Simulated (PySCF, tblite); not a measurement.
# C₂H₂: protonation

Wanted: protonation for C₂H₂ (`C#C`).

Computed with tblite 0.8.0 and PySCF 2.14.0 and routines of our own; the level stands in each step. Atoms count from 0.

## Step 1: The system as given

4 atoms, charge 0, multiplicity 1; geometry from: start built from the parent or by distance geometry.

## Step 2: Optimising the geometry with GFN2-xTB

The job: settings as JSON, then the geometry in Å.

```
{"job": {"kind": "relax", "xc": "GFN2-xTB", "basis": "xTB"}, "charge": 0, "multiplicity": 1}
C     -0.537100     0.070500    -0.190800
C      0.550100    -0.069200     0.165700
H     -1.535700     0.213000    -0.536200
H      1.543200    -0.204800     0.515600
```

Started as:

```sh
OMP_NUM_THREADS=1 python redox_run.py task.json out
```

This one command runs all jobs of the session in turn.

What it wrote:

```text
step      E/eV     max force
  0    -141.57026    5.913
  1    -140.72728   13.541
  2    -141.67313    1.586
  3    -141.68235    0.489
  4    -141.68326    0.034
  5    -141.68329    0.030
  6    -141.68345    0.025
  7    -141.68347    0.020
  8    -141.68348    0.004
```

Step by step: (the energy doesn't fall at every step)

```tsv
step	energy from step 0 (eV)	largest force (eV/Å)
0	0.0000	5.9130
1	0.8430	13.5408
2	-0.1029	1.5861
3	-0.1121	0.4889
4	-0.1130	0.0338
5	-0.1130	0.0304
6	-0.1132	0.0250
7	-0.1132	0.0199
8	-0.1132	0.0036
```

Close pairs (by a distance rule), those that changed most:

```tsv
bond	before (Å)	after (Å)	change (Å)
C0–C1	1.153	1.194	+0.041
C0–H2	1.066	1.050	-0.017
C1–H3	1.062	1.050	-0.012
```

The final coordinates are the input of the step that follows.

## Step 3: Vibrational analysis with GFN2-xTB

The job: settings as JSON, then the geometry in Å.

```
{"job": {"kind": "ir", "xc": "GFN2-xTB", "basis": "xTB"}, "charge": 0, "multiplicity": 1}
C     -0.555408     0.078090    -0.202030
C      0.565619    -0.073193     0.179295
H     -1.541173     0.210863    -0.537211
H      1.551430    -0.206214     0.514238
```

What it wrote:

```text
mode    cm-1     km/mol
  1     491.5      0.00
  2     491.7      0.00
  3     848.5     36.90
  4     848.6     36.90
  5    2156.6      0.00
  6    3353.1      1.00
  7    3429.3      0.00
ZPE 69.499  H(298)-E 79.730  G(298)-E 19.506 kJ/mol  S 201.99 J/(mol K)
```

The strongest bands and the atoms that carry them (share of the mass-weighted mode):

```tsv
cm⁻¹	km/mol	atoms
848	36.9	H2 46 %, H3 46 %
849	36.9	H2 46 %, H3 46 %
3353	1.0	H2 46 %, H3 46 %
```

## Step 4: Relaxing the molecule at PBE0-D3(BJ)/def2-SVP

The job: settings as JSON, then the geometry in Å.

```
{"job": {"xc": "PBE0", "basis": "def2-SVP", "d3": "d3bj", "grid": 1, "kind": "geom"}, "charge": 0, "multiplicity": 1}
C     -0.555408     0.078090    -0.202030
C      0.565619    -0.073193     0.179295
H     -1.541173     0.210863    -0.537211
H      1.551430    -0.206214     0.514238
```

What it wrote:

```text
step   0  E = -77.16815455  max force = 0.019803
step   1  E = -77.16957336  max force = 0.004055
step   2  E = -77.16958371  max force = 0.000070
optimisation converged
```

Run time: 0.5 s. Hardware: 1 thread of AMD EPYC 9R45, shared host.

Along the way:

```tsv
step	energy from step 0 (eV)	largest force component (eV/Å)
0	0.0000	1.0183
1	-0.0386	0.2085
2	-0.0389	0.0036
```

Distances of close pairs at the start and the end, largest changes first:

```tsv
bond	before (Å)	after (Å)	change (Å)
C1–H3	1.050	1.075	+0.025
C0–H2	1.050	1.075	+0.025
C0–C1	1.194	1.209	+0.015
```

The next job starts from the end point, and lists it.

```tsv
at the end point	value
point group (found at 0.08 Å tolerance)	Dinfh
rotational constants (GHz, main isotopes)	34.976, 34.976
dipole moment (D)	0.00
```

## Step 5: Harmonic vibrations (C₂H₂): PBE0-D3(BJ)/def2-SVP

The job: settings as JSON, then the geometry in Å.

```
{"job": {"xc": "PBE0", "basis": "def2-SVP", "d3": "d3bj", "grid": 2, "kind": "hessian"}, "charge": 0, "multiplicity": 1}
C     -0.562486     0.078386    -0.204388
C      0.572731    -0.073593     0.181555
H     -1.572156     0.214002    -0.547709
H      1.582407    -0.209248     0.524839
```

What it wrote:

```text
coarse grid: 3416 points
cycle   1  E = -77.1362575187  dE =  8.294e-02  |g| = 2.698e-01  |ddm| = 2.132e+00
cycle   2  E = -77.1437305256  dE = -7.473e-03  |g| = 2.087e-01  |ddm| = 5.711e-01
cycle   3  E = -77.1559849797  dE = -1.225e-02  |g| = 1.000e-02  |ddm| = 2.031e-01
cycle   4  E = -77.1560166261  dE = -3.165e-05  |g| = 1.308e-03  |ddm| = 1.380e-02
cycle   5  E = -77.1560171071  dE = -4.811e-07  |g| = 4.123e-05  |ddm| = 2.057e-03
final grid: 33160 points
cycle   6  E = -77.1695923641  dE = -8.019e-06  |g| = 2.640e-03  |ddm| = 1.032e-02
cycle   7  E = -77.1695931313  dE = -7.672e-07  |g| = 2.185e-03  |ddm| = 4.885e-03
cycle   8  E = -77.1695945396  dE = -1.408e-06  |g| = 5.222e-05  |ddm| = 2.120e-03
cycle   9  E = -77.1695945400  dE = -3.849e-10  |g| = 2.635e-05  |ddm| = 6.932e-05
cycle  10  E = -77.1695945400  dE = -5.582e-11  |g| = 2.184e-05  |ddm| = 3.413e-05
cycle  11  E = -77.1695945401  dE = -1.252e-10  |g| = 2.074e-07  |ddm| = 1.575e-05
cycle  12  E = -77.1695945401  dE =  8.527e-14  |g| = 1.442e-08  |ddm| = 4.133e-07
converged SCF energy = -77.1695945401

mode    cm-1
  1     694.0
  2     694.0
  3     780.4
  4     780.5
  5    2084.6
  6    3432.0
  7    3534.7
ZPE 71.778  H(298)-E 81.502  G(298)-E 21.987 kJ/mol  S 199.62 J/(mol K)
```

Run time: 2 s. Hardware: 1 thread of AMD EPYC 9R45, shared host; peak memory 0.46 GiB.

Zero-point energy 71.78 kJ/mol (xTB gave 69.50).

## Step 6: Single point (C₂H₂): wB97X-D3(BJ)/def2-TZVP

Geometry: PBE0-D3(BJ)/def2-SVP.

The job: settings as JSON, then the geometry in Å.

```
{"job": {"kind": "sp", "xc": "wB97X", "basis": "def2-TZVP", "d3": "d3bj", "grid": 2}, "charge": 0, "multiplicity": 1}
C     -0.562486     0.078386    -0.204388
C      0.572731    -0.073593     0.181555
H     -1.572156     0.214002    -0.547709
H      1.582407    -0.209248     0.524839
```

What it wrote:

```text
coarse grid: 3416 points
cycle   1  E = -77.3825769307  dE =  8.347e-02  |g| = 2.287e-01  |ddm| = 1.614e+00
cycle   2  E = -77.3945971638  dE = -1.202e-02  |g| = 1.015e-01  |ddm| = 2.323e-01
cycle   3  E = -77.3970273102  dE = -2.430e-03  |g| = 1.630e-02  |ddm| = 9.821e-02
cycle   4  E = -77.3971115100  dE = -8.420e-05  |g| = 2.288e-03  |ddm| = 4.685e-02
cycle   5  E = -77.3971138100  dE = -2.300e-06  |g| = 2.389e-04  |ddm| = 1.063e-02
final grid: 33160 points
cycle   6  E = -77.3919117776  dE = -1.182e-05  |g| = 1.015e-03  |ddm| = 2.904e-02
cycle   7  E = -77.3919119835  dE = -2.058e-07  |g| = 3.538e-04  |ddm| = 1.705e-03
cycle   8  E = -77.3919120095  dE = -2.603e-08  |g| = 1.006e-04  |ddm| = 4.750e-04
cycle   9  E = -77.3919120125  dE = -2.961e-09  |g| = 1.013e-05  |ddm| = 1.511e-04
converged SCF energy = -77.3919120125
```

Wall time 0.59 s (1 thread of AMD EPYC 9R45, shared host).

Orbitals, density, ELF and potential are computed afterwards from the orbital file.

Frontier orbitals at wB97X/def2-TZVP, with the share of their density that lies nearest to each atom:

```tsv
orbital	energy (eV)	lies on
HOMO	-10.90	C0, C1 about 46 % each
LUMO	3.01	C0, C1 about 31 % each; H2, H3 about 19 % each
```

ELF in a plane through or near 4 of the atoms.

Ten even steps from ' ' (0.00) to '@' (1.00):
```
                                                        
                                                        
                      ....::::....                      
                    ..::--====--::..                    
                  ....--==++++==--....                  
            ..::------==********==------::..            
          ::++####**++**########**++**####++..          
        ..**@@@@@@%%##**##%%%%##**##%%@@@@@@**..        
        --%%@@@@@@@@%%::::%%%%--::%%@@@@@@@@%%::        
        ==@@@@@@@@@@%%++--**++++**@@@@@@@@@@@@==        
        ==@@@@@@@@@@%%====**++==**@@@@@@@@@@@@==        
        --%%@@@@@@@@@@::--%%##--::@@@@@@@@@@%%--        
        ..**@@@@@@%%##**##%%%%##**##%%@@@@@@**..        
          ::++####**++**########**++**####++::          
            ..::::----==********==------::..            
                  ....--==++++==--....                  
                    ..::--====--::..                    
                      ....::::....                      
                                                        
                                                        
```
The map spans 8.6 Å across and 5.2 Å up, centred on the molecule. Atoms in the plane (x, y in Å): C0 (-0.6, 0.0), C1 (0.6, 0.0), H2 (-1.7, 0.0), H3 (1.7, 0.0).

On the surface of density 0.002 e/bohr³ the electrostatic potential runs from -0.80 V near C1 to 1.83 V near H3.

## Step 7: Harmonic vibrations (C₂H₃+): PBE0-D3(BJ)/def2-SVP

The job: settings as JSON, then the geometry in Å.

```
{"job": {"xc": "PBE0", "basis": "def2-SVP", "d3": "d3bj", "grid": 2, "kind": "hessian"}, "charge": 1, "multiplicity": 1}
C     -0.629055    -0.245602    -0.069275
C      0.595887    -0.053946     0.163799
H     -1.240536     0.510542    -0.610004
H      1.658581     0.112370     0.366547
H     -1.140707    -1.177922     0.258043
```

What it wrote:

```text
coarse grid: 4032 points
cycle   1  E = -77.3795780313  dE =  4.039e-01  |g| = 3.014e-01  |ddm| = 2.136e+00
cycle   2  E = -77.3261414856  dE =  5.344e-02  |g| = 5.498e-01  |ddm| = 6.867e-01
cycle   3  E = -77.4085557693  dE = -8.241e-02  |g| = 3.800e-02  |ddm| = 4.169e-01
cycle   4  E = -77.4089613178  dE = -4.055e-04  |g| = 1.058e-02  |ddm| = 5.199e-02
cycle   5  E = -77.4089892794  dE = -2.796e-05  |g| = 3.171e-03  |ddm| = 1.039e-02
cycle   6  E = -77.4089927283  dE = -3.449e-06  |g| = 4.559e-04  |ddm| = 3.258e-03
final grid: 38536 points
cycle   7  E = -77.4221366740  dE = -6.663e-06  |g| = 2.203e-03  |ddm| = 8.622e-03
cycle   8  E = -77.4221372506  dE = -5.765e-07  |g| = 1.778e-03  |ddm| = 3.697e-03
cycle   9  E = -77.4221381742  dE = -9.237e-07  |g| = 8.117e-05  |ddm| = 1.627e-03
cycle  10  E = -77.4221381744  dE = -1.754e-10  |g| = 7.545e-05  |ddm| = 1.257e-04
cycle  11  E = -77.4221381760  dE = -1.587e-09  |g| = 5.480e-06  |ddm| = 6.061e-05
cycle  12  E = -77.4221381760  dE = -8.370e-12  |g| = 2.708e-07  |ddm| = 7.094e-06
converged SCF energy = -77.4221381760

mode    cm-1
  1     235.5
  2     674.2
  3     831.5
  4    1061.6
  5    1128.4
  6    1803.8
  7    3023.0
  8    3092.6
  9    3309.9
ZPE 90.680  H(298)-E 102.573  G(298)-E 34.325 kJ/mol  S 228.90 J/(mol K)
```

It took 3.2 s on 1 thread of AMD EPYC 9R45, shared host; peak memory 0.68 GiB.

Zero-point energy 90.68 kJ/mol (xTB gave 86.19).

## Step 8: Single point (C2H2): wB97X-D3(BJ)/def2-TZVP in tetrahydrofuran

Geometry: PBE0-D3(BJ)/def2-SVP.

The job: settings as JSON, then the geometry in Å.

```
{"job": {"kind": "sp", "xc": "wB97X", "basis": "def2-TZVP", "d3": "d3bj", "grid": 2, "solvent": "tetrahydrofuran"}, "charge": 0, "multiplicity": 1}
C     -0.562486     0.078386    -0.204388
C      0.572731    -0.073593     0.181555
H     -1.572156     0.214002    -0.547709
H      1.582407    -0.209248     0.524839
```

What it wrote:

```text
final grid: 33160 points
cycle   1  E = -77.3965194331  dE = -3.146e-04  |g| = 8.281e-03  |ddm| = 8.383e-02
cycle   2  E = -77.3965473298  dE = -2.790e-05  |g| = 3.927e-03  |ddm| = 2.677e-02
cycle   3  E = -77.3965518892  dE = -4.559e-06  |g| = 1.009e-03  |ddm| = 4.825e-03
cycle   4  E = -77.3965526180  dE = -7.288e-07  |g| = 6.612e-05  |ddm| = 4.494e-03
cycle   5  E = -77.3965526209  dE = -2.895e-09  |g| = 8.050e-06  |ddm| = 2.681e-04
converged SCF energy = -77.3965526209
```

It took 0.26 s on 1 thread of AMD EPYC 9R45, shared host.

## Step 9: Single point (C2H3+): wB97X-D3(BJ)/def2-TZVP in tetrahydrofuran

Geometry: PBE0-D3(BJ)/def2-SVP.

The job: settings as JSON, then the geometry in Å.

```
{"job": {"kind": "sp", "xc": "wB97X", "basis": "def2-TZVP", "d3": "d3bj", "grid": 2, "solvent": "tetrahydrofuran"}, "charge": 1, "multiplicity": 1}
C     -0.629055    -0.245602    -0.069275
C      0.595887    -0.053946     0.163799
H     -1.240536     0.510542    -0.610004
H      1.658581     0.112370     0.366547
H     -1.140707    -1.177922     0.258043
```

What it wrote:

```text
final grid: 38536 points
cycle   1  E = -77.7464678630  dE = -1.083e-04  |g| = 4.779e-03  |ddm| = 8.151e-02
cycle   2  E = -77.7464747179  dE = -6.855e-06  |g| = 3.254e-03  |ddm| = 1.473e-02
cycle   3  E = -77.7464773570  dE = -2.639e-06  |g| = 9.303e-04  |ddm| = 2.981e-03
cycle   4  E = -77.7464776999  dE = -3.429e-07  |g| = 1.168e-04  |ddm| = 2.253e-03
cycle   5  E = -77.7464777064  dE = -6.532e-09  |g| = 4.180e-05  |ddm| = 1.443e-04
converged SCF energy = -77.7464777064
```

Wall time 0.34 s (1 thread of AMD EPYC 9R45, shared host).

## Step 10: Protonation: wB97X-D3(BJ)/def2-TZVP

This step combines the energies above: geometries from PBE0-D3(BJ)/def2-SVP, zero-point and thermal terms from PBE0-D3(BJ)/def2-SVP.

The job: settings as JSON, then the geometry in Å.

```
{"job": {"kind": "pa", "geom": {"xc": "PBE0", "basis": "def2-SVP", "d3": "d3bj", "grid": 1}, "hess": 1, "level": {"xc": "wB97X", "basis": "def2-TZVP", "d3": "d3bj", "solvents": ["tetrahydrofuran"]}}, "charge": 0, "multiplicity": 1}
C     -0.562486     0.078386    -0.204388
C      0.572731    -0.073593     0.181555
H     -1.572156     0.214002    -0.547709
H      1.582407    -0.209248     0.524839
```

Output (the driver's rows laid out field by field):

```text
protonation site by site, wB97X-D3(BJ)/def2-TZVP // PBE0-D3(BJ)/def2-SVP

row 1
  formula                 C2H3
  charge                  1
  multiplicity            1
  smiles                  [CH+]=C
  kept                    yes
  pieces                  1
  point_group             C2v
  atom                    0
  element                 C
  electronic              670.13
  enthalpy                655.26
  free_energy             631.5
  solution                tetrahydrofuran 880.1
  share_gas               1.0
  share_solution          tetrahydrofuran 1.0
```

It took 8.3 s on 1 thread of AMD EPYC 9R45, shared host.

Some single points behind these values are not shown above.

Energy given off on adding a proton (kJ/mol, gas phase, 298 K for the thermal columns):

```tsv
site	product	electronic	enthalpy	free energy
C0	[CH+]=C	670.1	655.3	631.5
```

Free energies in a continuum (kJ/mol, same sign; the bare proton is left unsolvated, so these are no solution acidities or basicities): tetrahydrofuran: C0 880.1.

## Step 11: Single point (C2H2): M06-L/pcseg-1

Geometry: PBE0-D3(BJ)/def2-SVP.

The job: settings as JSON, then the geometry in Å.

```
{"job": {"kind": "sp", "xc": "M06-L", "basis": "pcseg-1", "grid": 3}, "charge": 0, "multiplicity": 1}
C     -0.562486     0.078386    -0.204388
C      0.572731    -0.073593     0.181555
H     -1.572156     0.214002    -0.547709
H      1.582407    -0.209248     0.524839
```

What it wrote:

```text
coarse grid: 15304 points
cycle   1  E = -77.2703823139  dE =  9.293e-02  |g| = 3.219e-01  |ddm| = 2.003e+00
cycle   2  E = -77.2643864298  dE =  5.996e-03  |g| = 3.495e-01  |ddm| = 6.266e-01
cycle   3  E = -77.2996354568  dE = -3.525e-02  |g| = 1.181e-02  |ddm| = 3.148e-01
cycle   4  E = -77.2996762788  dE = -4.082e-05  |g| = 1.728e-03  |ddm| = 1.160e-02
cycle   5  E = -77.2996770750  dE = -7.962e-07  |g| = 1.040e-04  |ddm| = 3.398e-03
final grid: 47856 points
cycle   6  E = -77.2996715033  dE = -1.260e-06  |g| = 3.585e-04  |ddm| = 3.401e-03
cycle   7  E = -77.2996715273  dE = -2.397e-08  |g| = 1.354e-04  |ddm| = 5.051e-04
cycle   8  E = -77.2996715212  dE =  6.135e-09  |g| = 1.978e-04  |ddm| = 2.348e-04
cycle   9  E = -77.2996715317  dE = -1.057e-08  |g| = 8.604e-06  |ddm| = 1.515e-04
cycle  10  E = -77.2996715318  dE = -1.890e-11  |g| = 1.092e-06  |ddm| = 1.926e-05
converged SCF energy = -77.2996715318
```

It took 0.46 s on 1 thread of AMD EPYC 9R45, shared host.

## Step 12: Single point (C2H3+): M06-L/pcseg-1

Geometry: PBE0-D3(BJ)/def2-SVP.

The job: settings as JSON, then the geometry in Å.

```
{"job": {"kind": "sp", "xc": "M06-L", "basis": "pcseg-1", "grid": 3}, "charge": 1, "multiplicity": 1}
C     -0.629055    -0.245602    -0.069275
C      0.595887    -0.053946     0.163799
H     -1.240536     0.510542    -0.610004
H      1.658581     0.112370     0.366547
H     -1.140707    -1.177922     0.258043
```

What it wrote:

```text
coarse grid: 17776 points
cycle   1  E = -77.5230104184  dE =  3.920e-01  |g| = 3.097e-01  |ddm| = 2.072e+00
cycle   2  E = -77.3824124338  dE =  1.406e-01  |g| = 7.771e-01  |ddm| = 8.293e-01
cycle   3  E = -77.5505068374  dE = -1.681e-01  |g| = 4.932e-02  |ddm| = 5.975e-01
cycle   4  E = -77.5512112103  dE = -7.044e-04  |g| = 1.637e-02  |ddm| = 8.509e-02
cycle   5  E = -77.5512879183  dE = -7.671e-05  |g| = 5.438e-03  |ddm| = 1.608e-02
cycle   6  E = -77.5512964824  dE = -8.564e-06  |g| = 3.799e-04  |ddm| = 5.356e-03
final grid: 57664 points
cycle   7  E = -77.5510827866  dE = -1.318e-06  |g| = 1.129e-03  |ddm| = 5.473e-03
cycle   8  E = -77.5510812210  dE =  1.566e-06  |g| = 2.607e-03  |ddm| = 2.808e-03
cycle   9  E = -77.5510831124  dE = -1.891e-06  |g| = 2.171e-04  |ddm| = 2.136e-03
cycle  10  E = -77.5510831274  dE = -1.503e-08  |g| = 5.682e-05  |ddm| = 2.334e-04
cycle  11  E = -77.5510831284  dE = -9.639e-10  |g| = 5.512e-06  |ddm| = 5.216e-05
converged SCF energy = -77.5510831284
```

Wall time 0.63 s (1 thread of AMD EPYC 9R45, shared host).

## Step 13: Protonation: M06-L/pcseg-1

This step combines the energies above: geometries from PBE0-D3(BJ)/def2-SVP, zero-point and thermal terms from PBE0-D3(BJ)/def2-SVP.

The job: settings as JSON, then the geometry in Å.

```
{"job": {"kind": "pa", "geom": {"xc": "PBE0", "basis": "def2-SVP", "d3": "d3bj", "grid": 1}, "hess": 1, "level": {"xc": "M06-L", "basis": "pcseg-1", "grid": 3}}, "charge": 0, "multiplicity": 1}
C     -0.562486     0.078386    -0.204388
C      0.572731    -0.073593     0.181555
H     -1.572156     0.214002    -0.547709
H      1.582407    -0.209248     0.524839
```

Output (the driver's rows laid out field by field):

```text
protonation site by site, M06-L/pcseg-1 // PBE0-D3(BJ)/def2-SVP

row 1
  formula                 C2H3
  charge                  1
  multiplicity            1
  smiles                  [CH+]=C
  kept                    yes
  pieces                  1
  point_group             C2v
  atom                    0
  element                 C
  electronic              660.08
  enthalpy                645.21
  free_energy             621.46
  share_gas               1.0
```

Wall time 1.1 s (1 thread of AMD EPYC 9R45, shared host).

Energy given off on adding a proton (kJ/mol, gas phase, 298 K for the thermal columns):

```tsv
site	product	electronic	enthalpy	free energy
C0	[CH+]=C	660.1	645.2	621.5
```

## Step 14: Single point (C2H2): B97-2/jun-cc-pV(T+d)Z

Geometry: PBE0-D3(BJ)/def2-SVP.

The job: settings as JSON, then the geometry in Å.

```
{"job": {"kind": "sp", "xc": "B97-2", "basis": "jun-cc-pV(T+d)Z", "grid": 2}, "charge": 0, "multiplicity": 1}
C     -0.562486     0.078386    -0.204388
C      0.572731    -0.073593     0.181555
H     -1.572156     0.214002    -0.547709
H      1.582407    -0.209248     0.524839
```

What it wrote:

```text
coarse grid: 3416 points
cycle   1  E = -77.3048498217  dE =  9.526e-02  |g| = 3.202e-01  |ddm| = 1.662e+00
cycle   2  E = -77.3068988776  dE = -2.049e-03  |g| = 3.015e-01  |ddm| = 3.233e-01
cycle   3  E = -77.3311786910  dE = -2.428e-02  |g| = 1.368e-02  |ddm| = 1.617e-01
cycle   4  E = -77.3312253361  dE = -4.665e-05  |g| = 1.725e-03  |ddm| = 1.157e-02
cycle   5  E = -77.3312259170  dE = -5.808e-07  |g| = 5.993e-05  |ddm| = 1.030e-03
final grid: 33160 points
cycle   6  E = -77.3278294030  dE = -2.174e-05  |g| = 8.669e-04  |ddm| = 5.189e-02
cycle   7  E = -77.3278294986  dE = -9.559e-08  |g| = 1.328e-04  |ddm| = 1.755e-03
cycle   8  E = -77.3278295009  dE = -2.393e-09  |g| = 7.957e-05  |ddm| = 1.703e-04
converged SCF energy = -77.3278295009
```

Run time: 0.32 s. Hardware: 1 thread of AMD EPYC 9R45, shared host.

## Step 15: Single point (C2H3+): B97-2/jun-cc-pV(T+d)Z

Geometry: PBE0-D3(BJ)/def2-SVP.

The job: settings as JSON, then the geometry in Å.

```
{"job": {"kind": "sp", "xc": "B97-2", "basis": "jun-cc-pV(T+d)Z", "grid": 2}, "charge": 1, "multiplicity": 1}
C     -0.629055    -0.245602    -0.069275
C      0.595887    -0.053946     0.163799
H     -1.240536     0.510542    -0.610004
H      1.658581     0.112370     0.366547
H     -1.140707    -1.177922     0.258043
```

What it wrote:

```text
coarse grid: 4032 points
cycle   1  E = -77.5599624107  dE =  4.031e-01  |g| = 3.073e-01  |ddm| = 1.599e+00
cycle   2  E = -77.5013039065  dE =  5.866e-02  |g| = 5.774e-01  |ddm| = 4.294e-01
cycle   3  E = -77.5880844136  dE = -8.678e-02  |g| = 3.934e-02  |ddm| = 2.801e-01
cycle   4  E = -77.5884902613  dE = -4.058e-04  |g| = 9.237e-03  |ddm| = 2.626e-02
cycle   5  E = -77.5885147390  dE = -2.448e-05  |g| = 7.574e-04  |ddm| = 5.990e-03
cycle   6  E = -77.5885149433  dE = -2.042e-07  |g| = 3.702e-04  |ddm| = 7.836e-04
final grid: 38536 points
cycle   7  E = -77.5843597001  dE = -2.308e-05  |g| = 9.425e-04  |ddm| = 4.899e-02
cycle   8  E = -77.5843596763  dE =  2.381e-08  |g| = 8.603e-04  |ddm| = 1.765e-03
cycle   9  E = -77.5843598041  dE = -1.278e-07  |g| = 4.827e-04  |ddm| = 6.332e-04
cycle  10  E = -77.5843598681  dE = -6.401e-08  |g| = 3.276e-05  |ddm| = 2.510e-04
cycle  11  E = -77.5843598685  dE = -3.153e-10  |g| = 2.656e-06  |ddm| = 2.291e-05
converged SCF energy = -77.5843598685
```

It took 0.52 s on 1 thread of AMD EPYC 9R45, shared host.

## Step 16: Single point (C₂H₂): B97-2/jun-cc-pV(T+d)Z in N,N-dimethylformamide

Geometry: PBE0-D3(BJ)/def2-SVP.

The job: settings as JSON, then the geometry in Å.

```
{"job": {"kind": "sp", "xc": "B97-2", "basis": "jun-cc-pV(T+d)Z", "grid": 2, "solvent": "N,N-dimethylformamide"}, "charge": 0, "multiplicity": 1}
C     -0.562486     0.078386    -0.204388
C      0.572731    -0.073593     0.181555
H     -1.572156     0.214002    -0.547709
H      1.582407    -0.209248     0.524839
```

What it wrote:

```text
final grid: 33160 points
cycle   1  E = -77.3331024988  dE = -4.732e-04  |g| = 1.370e-02  |ddm| = 9.190e-02
cycle   2  E = -77.3331204879  dE = -1.799e-05  |g| = 1.241e-02  |ddm| = 1.834e-02
cycle   3  E = -77.3331606763  dE = -4.019e-05  |g| = 4.801e-04  |ddm| = 6.575e-03
cycle   4  E = -77.3331607832  dE = -1.069e-07  |g| = 2.401e-04  |ddm| = 1.280e-03
cycle   5  E = -77.3331607825  dE =  7.067e-10  |g| = 2.529e-04  |ddm| = 2.600e-04
cycle   6  E = -77.3331607986  dE = -1.612e-08  |g| = 8.939e-06  |ddm| = 1.254e-04
cycle   7  E = -77.3331607986  dE = -1.930e-11  |g| = 2.187e-07  |ddm| = 9.846e-06
converged SCF energy = -77.3331607986
```

Wall time 0.41 s (1 thread of AMD EPYC 9R45, shared host).

[end of part 1 of 2]
